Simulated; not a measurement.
How the cohesive energy of antifluorite Na2Se moves with the method

No measured value is used here.

Q: Put these levels in order of the cohesive energy that they give for antifluorite Na2Se, smallest first: Hartree–Fock, LDA, r²SCAN.

A: Hartree–Fock (1.96 eV/atom), r²SCAN (2.83 eV/atom), LDA (3.08 eV/atom)

Unless a cell is named, each level is at its own relaxed cell (LDA 24.44, r²SCAN 26.00, Hartree–Fock 27.85 Å³/atom).

Free atoms are spin-polarised, in the lowest state found; at levels without +SOC their spin–orbit coupling is left out.  Each level is taken at its own relaxed cell. Cutoffs and k meshes differ between the levels. The program's density-functional and Hartree–Fock values are scalar-relativistic unless marked +SOC, with PAW data made under PBE.
